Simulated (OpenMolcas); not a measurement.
# CH3F (SMILES CF): a chain of runs

Wanted: a single-point energy (UHF/STO-3G), then a single-point energy (CASSCF(2,2)/STO-3G), then the energy (CASPT2(2,2)/STO-3G), then a single-point energy (SC-NEVPT2(2,2)/STO-3G), then the energy (MRCI(2,2)/STO-3G) of CH3F. 

The calculation is run with OpenMolcas 26.06.

2 further runs of the same task are left out: 1 for a known fault of the program, 1 set aside as unsound or not needed.

## (1) The molecule

CH3F: 5 atoms, total charge 0, spin state singlet. SMILES: `CF`. The C1–H4 distance was set to 2.185 Å, away from the relaxed value. At this shape a bond of the SMILES string is far longer than usual.

Bond lengths: C1–F2 1.376 Å, C1–H3 1.092 Å, C1–H5 1.092 Å. Angles: F2–C1–H3 109.1°, F2–C1–H5 109.1°, H3–C1–H5 109.9°.

## (2) A single-point energy at UHF/STO-3G (run 1)

File coord.xyz:

```xyz
5

C      0.003400    -0.730201     0.787601
F      1.148200    -1.473601     0.611201
H     -0.864600    -1.390001     0.721801
H     -0.104800     0.796000    -0.772000
H      0.034300    -0.254601     1.770501
```

File step1.input:

```
>>> EXPORT MOLCAS_PRINT=2
&GATEWAY
BASLIB=$CurrDir
COORD=coord.xyz
BASIS=STO-3G
GROUP=NoSym
&SEWARD
&SCF
UHF
SCRAMBLE=0.25
PRORBITALS=1 1
```

The basis set STO-3G is read from a file made from the Basis Set Exchange's data (not shown).

Command:

```console
$ export MOLCAS_MEM=1860
$ pymolcas step1.input > step1.log
```

Output:

```text
--- Start Module: gateway ---
[...]
--- Stop Module: gateway /rc=_RC_ALL_IS_WELL_ ---
--- Start Module: seward ---
[...]
      Basis functions           13
--- Stop Module: seward /rc=_RC_ALL_IS_WELL_ ---
--- Start Module: scf ---
[...]
       Convergence after  17 Iterations
[...]
::    Total SCF energy                               -137.0021254160
[...]
      Total spin, S                                     0.5691531108
[...]
      Total electronic charge=   18.000000
      Total            charge=   -0.000000
[...]
      Dipole Moment (debye):
      Origin of the operator (angstrom)=    0.6147   -1.1056    0.6701
                   X= -8.1827E-01               Y=  2.7054E-01               Z=  4.0843E-01           Total=  9.5371E-01
      Quadrupole Moment (debye*angstrom):
[...]
--- Stop Module: scf /rc=_RC_ALL_IS_WELL_ ---
[...]
```

It took 1.9 s on 1 thread of Intel Xeon Platinum 8488C (Sapphire Rapids), shared host; peak memory 0.37 GiB.

## (3) The energy at CASSCF(2,2)/STO-3G (run 2)

coord.xyz is that of step 2.

File step2.input:

```
>>> EXPORT MOLCAS_PRINT=2
&GATEWAY
BasLib=$CurrDir
Coord=coord.xyz
Basis=STO-3G
Group=NoSym
&SEWARD
&RASSCF
FileOrb=$CurrDir/step1.UnaOrb
Spin=1
Nactel=2 0 0
Inactive=8
Ras2=2
OrbListing=Nothing
```

The basis set STO-3G is read from a file made from the Basis Set Exchange's data (not shown).

Command:

```console
$ export MOLCAS_MEM=1860
$ pymolcas step2.input > step2.log
```

Output:

```text
--- Start Module: gateway ---
[...]
--- Stop Module: gateway /rc=_RC_ALL_IS_WELL_ ---
--- Start Module: seward ---
[...]
      Basis functions           13
--- Stop Module: seward /rc=_RC_ALL_IS_WELL_ ---
--- Start Module: rasscf ---
[...]
      Number of active orbitals                  2
[...]
      Spin quantum number                      0.0
[...]
      Active orbitals                            2
[...]
      Number of CSFs                             3
[...]
      Number of root(s) required                 1
[...]
      Convergence after  7 iterations
[...]
      printout of CI-coefficients larger than  0.05 for root  1
      energy=    -137.020504
      conf/sym  11     Coeff  Weight
             1  20  -0.88526 0.78369
             3  02   0.46509 0.21631
      Natural orbitals and occupation numbers for root  1
      sym 1:   1.567380   0.432620
      ************************************************************************************************************************
      *                                                    Final results                                                     *
[...]
::    RASSCF root number  1 Total energy:   -137.02050381
[...]
      Total electronic charge=   18.000000
      Total            charge=   -0.000000
[...]
      Dipole Moment (debye):
      Origin of the operator (angstrom)=    0.6147   -1.1056    0.6701
                   X= -8.3034E-01               Y=  2.6391E-01               Z=  4.2596E-01           Total=  9.6982E-01
      Quadrupole Moment (debye*angstrom):
[...]
--- Stop Module: rasscf /rc=_RC_ALL_IS_WELL_ ---
[...]
```

Wall time 1.6 s (1 thread of Intel Xeon Platinum 8488C (Sapphire Rapids), shared host); peak memory 0.37 GiB.

## (4) The energy at CASPT2(2,2)/STO-3G (run 3)

coord.xyz is that of step 3.

File step3.input:

```
&GATEWAY
  BASLIB=$CurrDir
  COORD=coord.xyz
  BASIS=STO-3G
  GROUP=NoSym

&SEWARD

&RASSCF
  FILEORB=$CurrDir/step2.RasOrb
  SPIN=1
  NACTEL=2 0 0
  INACTIVE=8
  RAS2=2
  ORBLISTING=Nothing

&CASPT2
  IMAGINARY=0.1
  FROZEN=2
```

The basis set STO-3G is read from a file made from the Basis Set Exchange's data (not shown).

Command:

```console
$ export MOLCAS_MEM=1860
$ pymolcas step3.input > step3.log
```

Output:

```text
--- Start Module: gateway ---
[...]
--- Stop Module: gateway /rc=_RC_ALL_IS_WELL_ ---
[...]
      Basis functions           13
[...]
--- Start Module: rasscf ---
[...]
      Number of active orbitals                  2
[...]
      Spin quantum number                      0.0
[...]
      Active orbitals                            2
[...]
      Number of CSFs                             3
[...]
      Number of root(s) required                 1
[...]
      Convergence after  4 iterations
[...]
      printout of CI-coefficients larger than  0.05 for root  1
      energy=    -137.020504
      conf/sym  11     Coeff  Weight
             1  20  -0.88526 0.78369
             3  02   0.46509 0.21631
      Natural orbitals and occupation numbers for root  1
      sym 1:   1.567379   0.432621
      ************************************************************************************************************************
      *                                                    Final results                                                     *
[...]
::    RASSCF root number  1 Total energy:   -137.02050381
[...]
      Total electronic charge=   18.000000
      Total            charge=   -0.000000
[...]
      Dipole Moment (debye):
      Origin of the operator (angstrom)=    0.6147   -1.1056    0.6701
                   X= -8.3034E-01               Y=  2.6391E-01               Z=  4.2597E-01           Total=  9.6983E-01
      Quadrupole Moment (debye*angstrom):
[...]
--- Stop Module: rasscf /rc=_RC_ALL_IS_WELL_ ---
--- Start Module: caspt2 ---
[...]
      E2 (Variational):          -0.0607115954
      Total energy:            -137.0812154093
[...]
      Reference weight:           0.97496
[...]
::    CASPT2 Root  1     Total energy:   -137.08121541
[...]
--- Stop Module: caspt2 /rc=_RC_ALL_IS_WELL_ ---
[...]
```

Run time: 1.9 s. Hardware: 1 thread of Intel Xeon Platinum 8488C (Sapphire Rapids), shared host; peak memory 0.37 GiB.

## (5) A single-point energy at SC-NEVPT2(2,2)/STO-3G (run 4)

coord.xyz is that of step 4.

File step4.input:

```
&GATEWAY
  BASLIB=$CurrDir
  COORD=coord.xyz
  BASIS=STO-3G
  GROUP=NoSym

&SEWARD

&RASSCF
  FILEORB=$CurrDir/step2.RasOrb
  SPIN=1
  NACTEL=2 0 0
  INACTIVE=8
  RAS2=2
  ORBLISTING=Nothing

&CASPT2
  SC-NEVPT2
  FROZEN=2
```

The basis set STO-3G is read from a file made from the Basis Set Exchange's data (not shown).

Command:

```console
$ export MOLCAS_MEM=1860
$ pymolcas step4.input > step4.log
```

Output:

```text
--- Start Module: gateway ---
[...]
--- Stop Module: gateway /rc=_RC_ALL_IS_WELL_ ---
[...]
      Basis functions           13
[...]
--- Start Module: rasscf ---
[...]
      Number of active orbitals                  2
[...]
      Spin quantum number                      0.0
[...]
      Active orbitals                            2
[...]
      Number of CSFs                             3
[...]
      Number of root(s) required                 1
[...]
      Convergence after  4 iterations
[...]
      printout of CI-coefficients larger than  0.05 for root  1
      energy=    -137.020504
      conf/sym  11     Coeff  Weight
             1  20  -0.88526 0.78369
             3  02   0.46509 0.21631
      Natural orbitals and occupation numbers for root  1
      sym 1:   1.567379   0.432621
      ************************************************************************************************************************
      *                                                    Final results                                                     *
[...]
::    RASSCF root number  1 Total energy:   -137.02050381
[...]
      Total electronic charge=   18.000000
      Total            charge=   -0.000000
[...]
      Dipole Moment (debye):
      Origin of the operator (angstrom)=    0.6147   -1.1056    0.6701
                   X= -8.3034E-01               Y=  2.6391E-01               Z=  4.2597E-01           Total=  9.6983E-01
      Quadrupole Moment (debye*angstrom):
[...]
--- Stop Module: rasscf /rc=_RC_ALL_IS_WELL_ ---
--- Start Module: caspt2 ---
[...]
      E2 (Variational):          -0.0595812416
[...]
      E2 (Variational):          -0.0595275165
      Total energy:            -137.0800313304
[...]
      Reference weight:           0.97601
[...]
::    SC-NEVPT2 Root  1     Total energy:   -137.08003133
[...]
--- Stop Module: caspt2 /rc=_RC_ALL_IS_WELL_ ---
[...]
```

It took 1.9 s on 1 thread of Intel Xeon Platinum 8488C (Sapphire Rapids), shared host; peak memory 0.37 GiB.

## (6) A single-point energy at MRCI(2,2)/STO-3G (run 5)

coord.xyz is that of step 5.

File step5.input:

```
&GATEWAY
 BASLIB=$CurrDir
 COORD=coord.xyz
 BASIS=STO-3G
 GROUP=NoSym

&SEWARD

&RASSCF
 FILEORB=$CurrDir/step2.RasOrb
 SPIN=1
 NACTEL=2 0 0
 INACTIVE=8
 RAS2=2
 ORBLISTING=Nothing

&MOTRA
 LUMORB
 FROZEN=2

&GUGA
 ELECTRONS=14
 SPIN=1
 INACTIVE=6
 ACTIVE=2
 CIALL=1

&MRCI
 SDCI
```

The basis set STO-3G is read from a file made from the Basis Set Exchange's data (not shown).

Command:

```console
$ export MOLCAS_MEM=1860
$ pymolcas step5.input > step5.log
```

Output:

```text
--- Start Module: gateway ---
[...]
--- Stop Module: gateway /rc=_RC_ALL_IS_WELL_ ---
[...]
      Basis functions           13
[...]
      Number of active orbitals                  2
[...]
      Spin quantum number                      0.0
[...]
      Active orbitals                            2
[...]
      Number of CSFs                             3
[...]
      Number of root(s) required                 1
[...]
      Convergence after  4 iterations
[...]
      printout of CI-coefficients larger than  0.05 for root  1
      energy=    -137.020504
      conf/sym  11     Coeff  Weight
             1  20  -0.88526 0.78369
             3  02   0.46509 0.21631
      Natural orbitals and occupation numbers for root  1
      sym 1:   1.567379   0.432621
      ************************************************************************************************************************
      *                                                    Final results                                                     *
[...]
::    RASSCF root number  1 Total energy:   -137.02050381
[...]
      Dipole Moment (debye):
      Origin of the operator (angstrom)=    0.6147   -1.1056    0.6701
                   X= -8.3034E-01               Y=  2.6391E-01               Z=  4.2597E-01           Total=  9.6983E-01
      Quadrupole Moment (debye*angstrom):
[...]
--- Start Module: guga ---
[...]
--- Stop Module: guga /rc=_RC_ALL_IS_WELL_ ---
[...]
       (But an ACPF correction will be computed)
       USE THE DEFAULT ACPF G-VALUE GFAC=  0.14285714285714285
[...]
                      CI ENERGY:  -137.10082957
[...]
                ACPF CORRECTION:    -0.00353777
[...]
      Total electronic charge=   18.000000
      Total            charge=   -0.000000
[...]
     ACPF CORRECTION:     -0.00353777
[...]
  CI State   1     Total energy:   -137.10082957     QDav:     -0.00415792     QACPF:     -0.00353777
[...]
```

Wall time 1.8 s (1 thread of Intel Xeon Platinum 8488C (Sapphire Rapids), shared host); peak memory 0.37 GiB.

## (7) Results

| quantity | value |
| --- | --- |
| run 1, UHF/STO-3G: total energy | -137.00213 Eh |
| run 1, UHF/STO-3G: dipole moment | 0.95 D |
| run 1, UHF/STO-3G: HOMO energy | -9.55 eV |
| run 1, UHF/STO-3G: LUMO energy | 7.67 eV |
| run 1, UHF/STO-3G: HOMO–LUMO gap | 17.23 eV |
| run 1, UHF/STO-3G: ⟨S²⟩ | 0.893 |
| run 2, CASSCF(2,2)/STO-3G: total energy | -137.02050 Eh |
| run 2, CASSCF(2,2)/STO-3G: dipole moment (CASSCF density) | 0.97 D |
| run 3, CASPT2(2,2)/STO-3G: total energy | -137.08122 Eh |
| run 3, CASPT2(2,2)/STO-3G: dipole moment (CASSCF density) | 0.97 D |
| run 4, SC-NEVPT2(2,2)/STO-3G: total energy | -137.08003 Eh |
| run 4, SC-NEVPT2(2,2)/STO-3G: dipole moment (CASSCF density) | 0.97 D |
| run 5, MRCI(2,2)/STO-3G: total energy | -137.10083 Eh |
| run 5, MRCI(2,2)/STO-3G: dipole moment (CASSCF density) | 0.97 D |

⟨S²⟩ (run 1, UHF/STO-3G) is 0.89 where a pure singlet has 0.00: the reference is spin-contaminated.
